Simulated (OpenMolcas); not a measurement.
# A workflow on H2O (water)

We compute a single-point energy (UHF/3-21G), then a single-point energy (CASSCF(2,2)/3-21G), then a single-point energy (CASPT2(2,2)/3-21G), then the energy (SC-NEVPT2(2,2)/3-21G), then a single-point energy (MRCI(2,2)/3-21G) of H2O (water). 

Program for the calculation: OpenMolcas 26.06.

### Step 1. The molecule

H2O: 3 atoms, total charge 0, spin state singlet. SMILES: `O`. The O1–H2 distance was set to 1.679 Å, away from the relaxed value. At this shape a bond of the SMILES string is far longer than usual.

Bond lengths: O1–H3 0.960 Å. A long bond or contact: O1–H2 1.679 Å.

### Step 2. The energy at UHF/3-21G (run 1)

step1.input

```
* H2O Hartree-Fock
&gateway
baslib
$CurrDir
coord
3
bohr
O     -1.66215586    -0.11515802    -0.91181175
H      0.88155724     1.03632581     0.59583065
H     -1.39967290    -1.90813017    -0.97625141
basis
3-21G
group
NoSym
&seward
&scf
uhf
scramble
0.25
prorbitals
1 1
```

The basis set 3-21G is read from a file made from the Basis Set Exchange's data (not shown).

On the command line:

```
$ export MOLCAS_MEM=1860
$ pymolcas step1.input > step1.log
```

Output:

```text
--- Start Module: gateway ---
[...]
--- Stop Module: gateway /rc=_RC_ALL_IS_WELL_ ---
--- Start Module: seward ---
[...]
      Basis functions           13
--- Stop Module: seward /rc=_RC_ALL_IS_WELL_ ---
--- Start Module: scf ---
[...]
       Convergence after  28 Iterations
[...]
::    Total SCF energy                                -75.4784705804
[...]
      Total spin, S                                     0.4913056859
[...]
      Total electronic charge=   10.000000
      Total            charge=   -0.000000
[...]
      Dipole Moment (debye):
      Origin of the operator (angstrom)=   -0.7965   -0.0799   -0.4398
                   X=  6.1896E-01               Y= -1.8147E+00               Z=  1.2577E-01           Total=  1.9215E+00
      Quadrupole Moment (debye*angstrom):
[...]
--- Stop Module: scf /rc=_RC_ALL_IS_WELL_ ---
[...]
```

Wall time 1.6 s (1 thread of Arm Neoverse V2, shared host); peak memory 0.37 GiB.

### Step 3. A single-point energy at CASSCF(2,2)/3-21G (run 2)

step2.input

```
>>> EXPORT MOLCAS_PRINT=2
&GATEWAY
BasLib=$CurrDir
Coord
3
bohr
O     -1.66215586    -0.11515802    -0.91181175
H      0.88155724     1.03632581     0.59583065
H     -1.39967290    -1.90813017    -0.97625141
Basis=3-21G
Group=NoSym
&SEWARD
&RASSCF
FileOrb=$CurrDir/step1.UnaOrb
Spin=1
Nactel=2 0 0
Inactive=4
Ras2=2
OrbListing=Nothing
```

The basis set 3-21G is read from a file made from the Basis Set Exchange's data (not shown).

On the command line:

```
$ export MOLCAS_MEM=1860
$ pymolcas step2.input > step2.log
```

Output:

```text
--- Start Module: gateway ---
[...]
--- Stop Module: gateway /rc=_RC_ALL_IS_WELL_ ---
--- Start Module: seward ---
[...]
      Basis functions           13
--- Stop Module: seward /rc=_RC_ALL_IS_WELL_ ---
--- Start Module: rasscf ---
[...]
      Number of active orbitals                  2
[...]
      Spin quantum number                      0.0
[...]
      Active orbitals                            2
[...]
      Number of CSFs                             3
[...]
      Number of root(s) required                 1
[...]
      Convergence after 10 iterations
[...]
      printout of CI-coefficients larger than  0.05 for root  1
      energy=     -75.512023
      conf/sym  11     Coeff  Weight
             1  20  -0.93371 0.87181
             3  02   0.35803 0.12819
      Natural orbitals and occupation numbers for root  1
      sym 1:   1.743630   0.256370
      ************************************************************************************************************************
      *                                                    Final results                                                     *
[...]
::    RASSCF root number  1 Total energy:    -75.51202317
[...]
      Total electronic charge=   10.000000
      Total            charge=   -0.000000
[...]
      Dipole Moment (debye):
      Origin of the operator (angstrom)=   -0.7965   -0.0799   -0.4398
                   X=  8.5747E-01               Y= -1.7175E+00               Z=  2.6590E-01           Total=  1.9380E+00
      Quadrupole Moment (debye*angstrom):
[...]
--- Stop Module: rasscf /rc=_RC_ALL_IS_WELL_ ---
[...]
```

Wall time 1.3 s (1 thread of Arm Neoverse V2, shared host); peak memory 0.37 GiB.

### Step 4. A single-point energy at CASPT2(2,2)/3-21G (run 3)

step3.input

```
* H2O CASPT2

&GATEWAY
  BASLIB=$CurrDir
  COORD
  3
  bohr
  O     -1.66215586    -0.11515802    -0.91181175
  H      0.88155724     1.03632581     0.59583065
  H     -1.39967290    -1.90813017    -0.97625141
  BASIS=3-21G
  GROUP=NoSym

&SEWARD

&RASSCF
  FILEORB=$CurrDir/step2.RasOrb
  SPIN=1
  NACTEL=2 0 0
  INACTIVE=4
  RAS2=2
  ORBLISTING=Nothing

&CASPT2
  IMAGINARY=0.1
  FROZEN=1
```

The basis set 3-21G is read from a file made from the Basis Set Exchange's data (not shown).

On the command line:

```
$ export MOLCAS_MEM=1860
$ pymolcas step3.input > step3.log
```

Output:

```text
--- Start Module: gateway ---
[...]
--- Stop Module: gateway /rc=_RC_ALL_IS_WELL_ ---
[...]
      Basis functions           13
[...]
--- Start Module: rasscf ---
[...]
      Number of active orbitals                  2
[...]
      Spin quantum number                      0.0
[...]
      Active orbitals                            2
[...]
      Number of CSFs                             3
[...]
      Number of root(s) required                 1
[...]
      Convergence after  4 iterations
[...]
      printout of CI-coefficients larger than  0.05 for root  1
      energy=     -75.512023
      conf/sym  11     Coeff  Weight
             1  20  -0.93371 0.87182
             3  02   0.35803 0.12818
      Natural orbitals and occupation numbers for root  1
      sym 1:   1.743630   0.256370
      ************************************************************************************************************************
      *                                                    Final results                                                     *
[...]
::    RASSCF root number  1 Total energy:    -75.51202317
[...]
      Total electronic charge=   10.000000
      Total            charge=   -0.000000
[...]
      Dipole Moment (debye):
      Origin of the operator (angstrom)=   -0.7965   -0.0799   -0.4398
                   X=  8.5745E-01               Y= -1.7175E+00               Z=  2.6588E-01           Total=  1.9380E+00
      Quadrupole Moment (debye*angstrom):
[...]
--- Stop Module: rasscf /rc=_RC_ALL_IS_WELL_ ---
--- Start Module: caspt2 ---
[...]
 ###    WARNING: User changed nr of frozen orbitals.                         ###
 ###############################################################################
[...]
      E2 (Variational):          -0.0941286507
      Total energy:             -75.6061518181
[...]
      Reference weight:           0.97661
[...]
::    CASPT2 Root  1     Total energy:    -75.60615182
[...]
--- Stop Module: caspt2 /rc=_RC_ALL_IS_WELL_ ---
[...]
```

Wall time 1.3 s (1 thread of Arm Neoverse V2, shared host); peak memory 0.37 GiB.

### Step 5. The energy at SC-NEVPT2(2,2)/3-21G (run 4)

step4.inp

```
* H2O NEVPT2

&GATEWAY
  BasLib
  $CurrDir
  Coord
  3
  bohr
  O     -1.66215586    -0.11515802    -0.91181175
  H      0.88155724     1.03632581     0.59583065
  H     -1.39967290    -1.90813017    -0.97625141
  Basis
  3-21G
  Group
  NoSym

&SEWARD

&RASSCF
  FileOrb
  $CurrDir/step2.RasOrb
  Spin
  1
  Nactel
  2 0 0
  Inactive
  4
  Ras2
  2
  OrbListing
  Nothing

&CASPT2
  SC-NEVPT2
  Frozen
  1
```

The basis set 3-21G is read from a file made from the Basis Set Exchange's data (not shown).

On the command line:

```
$ export MOLCAS_MEM=1860
$ pymolcas step4.inp > step4.log
```

Output:

```text
--- Start Module: gateway ---
[...]
--- Stop Module: gateway /rc=_RC_ALL_IS_WELL_ ---
[...]
      Basis functions           13
[...]
--- Start Module: rasscf ---
[...]
      Number of active orbitals                  2
[...]
      Spin quantum number                      0.0
[...]
      Active orbitals                            2
[...]
      Number of CSFs                             3
[...]
      Number of root(s) required                 1
[...]
      Convergence after  4 iterations
[...]
      printout of CI-coefficients larger than  0.05 for root  1
      energy=     -75.512023
      conf/sym  11     Coeff  Weight
             1  20  -0.93371 0.87182
             3  02   0.35803 0.12818
      Natural orbitals and occupation numbers for root  1
      sym 1:   1.743630   0.256370
      ************************************************************************************************************************
      *                                                    Final results                                                     *
[...]
::    RASSCF root number  1 Total energy:    -75.51202317
[...]
      Total electronic charge=   10.000000
      Total            charge=   -0.000000
[...]
      Dipole Moment (debye):
      Origin of the operator (angstrom)=   -0.7965   -0.0799   -0.4398
                   X=  8.5745E-01               Y= -1.7175E+00               Z=  2.6588E-01           Total=  1.9380E+00
      Quadrupole Moment (debye*angstrom):
[...]
--- Stop Module: rasscf /rc=_RC_ALL_IS_WELL_ ---
--- Start Module: caspt2 ---
[...]
 ###    WARNING: User changed nr of frozen orbitals.                         ###
 ###############################################################################
[...]
      E2 (Variational):          -0.0939441588
[...]
      E2 (Variational):          -0.0938963513
      Total energy:             -75.6059195187
[...]
      Reference weight:           0.97668
[...]
::    SC-NEVPT2 Root  1     Total energy:    -75.60591952
[...]
--- Stop Module: caspt2 /rc=_RC_ALL_IS_WELL_ ---
[...]
```

It took 1.3 s on 1 thread of Arm Neoverse V2, shared host; peak memory 0.37 GiB.

### Step 6. A single-point energy at MRCI(2,2)/3-21G (run 5)

step5.inp

```
>>> EXPORT MOLCAS_PRINT=2

&GATEWAY
 BasLib = $CurrDir
 Coord
 3
 bohr
 O     -1.66215586    -0.11515802    -0.91181175
 H      0.88155724     1.03632581     0.59583065
 H     -1.39967290    -1.90813017    -0.97625141
 Basis = 3-21G
 Group = NoSym

&SEWARD

&RASSCF
 FileOrb = $CurrDir/step2.RasOrb
 Spin = 1
 Nactel = 2 0 0
 Inactive = 4
 Ras2 = 2
 OrbListing = Nothing

&MOTRA
 LumOrb
 Frozen = 1

&GUGA
 Electrons = 8
 Spin = 1
 Inactive = 3
 Active = 2
 CIAll = 1

&MRCI
 SDCI
```

The basis set 3-21G is read from a file made from the Basis Set Exchange's data (not shown).

On the command line:

```
$ export MOLCAS_MEM=1860
$ pymolcas step5.inp > step5.log
```

Output:

```text
--- Start Module: gateway ---
[...]
--- Stop Module: gateway /rc=_RC_ALL_IS_WELL_ ---
[...]
      Basis functions           13
[...]
      Number of active orbitals                  2
[...]
      Spin quantum number                      0.0
[...]
      Active orbitals                            2
[...]
      Number of CSFs                             3
[...]
      Number of root(s) required                 1
[...]
      Convergence after  4 iterations
[...]
      printout of CI-coefficients larger than  0.05 for root  1
      energy=     -75.512023
      conf/sym  11     Coeff  Weight
             1  20  -0.93371 0.87182
             3  02   0.35803 0.12818
      Natural orbitals and occupation numbers for root  1
      sym 1:   1.743630   0.256370
      ************************************************************************************************************************
      *                                                    Final results                                                     *
[...]
::    RASSCF root number  1 Total energy:    -75.51202317
[...]
      Dipole Moment (debye):
      Origin of the operator (angstrom)=   -0.7965   -0.0799   -0.4398
                   X=  8.5745E-01               Y= -1.7175E+00               Z=  2.6588E-01           Total=  1.9380E+00
      Quadrupole Moment (debye*angstrom):
[...]
      *** WARNING: Default frozen orbitals is overwritten by user input.
      *** Default values:   1
[...]
--- Start Module: guga ---
[...]
--- Stop Module: guga /rc=_RC_ALL_IS_WELL_ ---
--- Start Module: mrci ---
[...]
       (But an ACPF correction will be computed)
       USE THE DEFAULT ACPF G-VALUE GFAC=  0.25000000000000000
[...]
                      CI ENERGY:   -75.61118325
[...]
                ACPF CORRECTION:    -0.00213207
[...]
      Total electronic charge=   10.000000
      Total            charge=   -0.000000
[...]
     ACPF CORRECTION:     -0.00213207
[...]
  CI State   1     Total energy:    -75.61118325     QDav:     -0.00286328     QACPF:     -0.00213207
[...]
--- Stop Module: mrci /rc=_RC_ALL_IS_WELL_ ---
[...]
```

Run time: 1.4 s. Hardware: 1 thread of Arm Neoverse V2, shared host; peak memory 0.37 GiB.

### Step 7. Summary of results

| quantity | value |
| --- | --- |
| run 1, UHF/3-21G: total energy | -75.47847 Eh |
| run 1, UHF/3-21G: dipole moment | 1.92 D |
| run 1, UHF/3-21G: HOMO energy | -12.68 eV |
| run 1, UHF/3-21G: LUMO energy | 4.00 eV |
| run 1, UHF/3-21G: HOMO–LUMO gap | 16.68 eV |
| run 1, UHF/3-21G: ⟨S²⟩ | 0.733 |
| run 2, CASSCF(2,2)/3-21G: total energy | -75.51202 Eh |
| run 2, CASSCF(2,2)/3-21G: dipole moment (CASSCF density) | 1.94 D |
| run 3, CASPT2(2,2)/3-21G: total energy | -75.60615 Eh |
| run 3, CASPT2(2,2)/3-21G: dipole moment (CASSCF density) | 1.94 D |
| run 4, SC-NEVPT2(2,2)/3-21G: total energy | -75.60592 Eh |
| run 4, SC-NEVPT2(2,2)/3-21G: dipole moment (CASSCF density) | 1.94 D |
| run 5, MRCI(2,2)/3-21G: total energy | -75.61118 Eh |
| run 5, MRCI(2,2)/3-21G: dipole moment (CASSCF density) | 1.94 D |

In words: ⟨S²⟩ (run 1, UHF/3-21G) is 0.73 where a pure singlet has 0.00: the reference is spin-contaminated. Mulliken charges (run 1, UHF/3-21G) run from -0.41 on O1 to +0.38 on H3. Mulliken charges (run 2, CASSCF(2,2)/3-21G) run from -0.43 on O1 to +0.38 on H3; they depend strongly on the basis.
